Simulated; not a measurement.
Input (B3LYP-D3(BJ)/def2-TZVP):

Input:
```yaml
crystal:
  periodic: [false, false, false]
  atoms:
    - {symbol: C, position_ang: [0.00950016, 0.00651173, -0.54454851]}
    - {symbol: N, position_ang: [0.00447424, 0.00725337, 0.58835846]}
    - {symbol: H, position_ang: [0.01423915, -0.00039541, -1.61904414]}
    - {symbol: H, position_ang: [0.01640148, 0.00484450, 1.60384885]}
basis:
  gaussian:
    orbitals: def2-TZVP
hamiltonian:
  xc: b3lyp
  dispersion: d3bj
total_charge: 1
relax: {f_tol: 0.002, max_steps: 150}
```

Output:

```
Functional definition: B3LYP
integrals: 0.01 GiB planned
423 factors; their error is unknown
mean field: 0.13 GiB planned
mean field evaluation 1: about -2540.7653 eV, gradient 7.6e1 eV
mean field evaluation 2: about -2523.3802 eV, gradient 1.1e2 eV
mean field evaluation 4: about -2550.8744 eV, gradient 4.9e0 eV
mean field evaluation 8: about -2550.9207 eV, gradient 2.9e-2 eV
mean field -2550.92074599 eV, -93.7446083391 hartree, gradient 3.9e-5 eV, S^2 0.000000; 0 other end points of the search recorded, 0 dependent functions left out
the calculation of the forces begins
reference -2550.92089578 eV, -93.7446138435 hartree; 7, 7 occupied and 67, 67 virtual orbitals, 423 factors
relax step   1: F+E_penalty+E_count = -2550.97748034 eV  Δ(F+E_penalty+E_count) = +0.000e0 eV  max|allowed force component| = 7.405e-1 eV/Å  Δτ_max = 0.0000 Å  (24 SCF iters, accepted)
these checks for a lower state are left out or cut short: starts, cluster_reference, orbital_swaps, neighbouring_geometries, increment
integrals: 0.01 GiB planned
423 factors; their error is unknown
mean field: 0.13 GiB planned
mean field evaluation 16: about -2550.9239 eV, gradient 4.2e-4 eV
mean field -2550.92242374 eV, -93.7446699951 hartree, gradient 7.3e-6 eV, S^2 0.000000; 0 other end points of the search recorded, 0 dependent functions left out
the calculation of the forces begins
reference -2550.92257353 eV, -93.7446754997 hartree; 7, 7 occupied and 67, 67 virtual orbitals, 423 factors
relax step   2: F+E_penalty+E_count = -2550.97916040 eV  Δ(F+E_penalty+E_count) = -1.680e-3 eV  max|allowed force component| = 7.973e-2 eV/Å  Δτ_max = 0.0033 Å  (30 SCF iters, accepted)
these checks for a lower state are left out or cut short: starts, cluster_reference, orbital_swaps, neighbouring_geometries, increment
integrals: 0.01 GiB planned
423 factors; their error is unknown
mean field: 0.13 GiB planned
mean field -2550.92254219 eV, -93.7446743482 hartree, gradient 7.4e-6 eV, S^2 0.000000; 0 other end points of the search recorded, 0 dependent functions left out
the calculation of the forces begins
reference -2550.92269204 eV, -93.7446798551 hartree; 7, 7 occupied and 67, 67 virtual orbitals, 423 factors
relax step   3: F+E_penalty+E_count = -2550.97927110 eV  Δ(F+E_penalty+E_count) = -1.107e-4 eV  max|allowed force component| = 3.058e-2 eV/Å  Δτ_max = 0.0015 Å  (30 SCF iters, accepted)
these checks for a lower state are left out or cut short: starts, cluster_reference, orbital_swaps, neighbouring_geometries, increment
integrals: 0.01 GiB planned
423 factors; their error is unknown
mean field: 0.13 GiB planned
mean field evaluation 32: about -2550.9226 eV, gradient 1.3e-4 eV
mean field -2550.92259482 eV, -93.7446762821 hartree, gradient 7.4e-6 eV, S^2 0.000000; 0 other end points of the search recorded, 0 dependent functions left out
the calculation of the forces begins
reference -2550.92274469 eV, -93.7446817897 hartree; 7, 7 occupied and 67, 67 virtual orbitals, 423 factors
relax step   4: F+E_penalty+E_count = -2550.97932130 eV  Δ(F+E_penalty+E_count) = -5.020e-5 eV  max|allowed force component| = 2.618e-2 eV/Å  Δτ_max = 0.0011 Å  (30 SCF iters, accepted)
these checks for a lower state are left out or cut short: starts, cluster_reference, orbital_swaps, neighbouring_geometries, increment
integrals: 0.01 GiB planned
423 factors; their error is unknown
mean field: 0.13 GiB planned
mean field -2550.92268561 eV, -93.7446796188 hartree, gradient 7.4e-6 eV, S^2 0.000000; 0 other end points of the search recorded, 0 dependent functions left out
the calculation of the forces begins
reference -2550.92283547 eV, -93.7446851260 hartree; 7, 7 occupied and 67, 67 virtual orbitals, 423 factors
relax step   5: F+E_penalty+E_count = -2550.97941378 eV  Δ(F+E_penalty+E_count) = -9.248e-5 eV  max|allowed force component| = 4.442e-4 eV/Å  Δτ_max = 0.0044 Å  (30 SCF iters, accepted)
integrals: 0.01 GiB planned
423 factors; their error is unknown
mean field: 0.13 GiB planned
mean field -2550.92268561 eV, -93.7446796188 hartree, gradient 7.4e-6 eV, S^2 0.000000; 1 other end points of the search recorded, 0 dependent functions left out
the calculation of the forces begins
reference -2550.92283547 eV, -93.7446851260 hartree; 7, 7 occupied and 67, 67 virtual orbitals, 423 factors
Total energy: -2550.97956364 eV, -93.7467698476 hartree
Atom 0 at     0.011039     0.003703    -0.541218 Å, force     0.000370    -0.000186     0.000444 eV/Å
Atom 1 at     0.011073     0.005386     0.588259 Å, force     0.000427     0.000411    -0.000024 eV/Å
Atom 2 at     0.011141     0.002054    -1.622517 Å, force    -0.000380    -0.000005    -0.000165 eV/Å
Atom 3 at     0.011361     0.007071     1.604090 Å, force    -0.000416    -0.000219    -0.000255 eV/Å
Dipole moment:     0.000107    -0.000052    -0.069020 e Å
```
